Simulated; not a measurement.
The gradient vanishes at this geometry of disilane (point group D3d).

```xyz
8

Si    -1.1667     0.1210    -0.0207
Si     1.1667    -0.1210     0.0207
H     -1.7691    -0.8104    -1.0255
H     -1.5382     1.5234    -0.3881
H     -1.7463    -0.1889     1.3239
H      1.5383    -1.5240     0.3861
H      1.7689     0.8089     1.0270
H      1.7465     0.1909    -1.3234
```
Charge 0, spin multiplicity 1.

### Question
A frequency calculation with PBE-D3(BJ)/def2-TZVP, restricted follows. What does it show?

### Answer
Minimum. Harmonic wavenumbers (cm⁻¹): 134, 349, 349, 419, 602, 602, 804, 873, 900, 900, 914, 914 (the lowest ones). The finite-difference Hessian keeps the D3 coordination weights fixed.
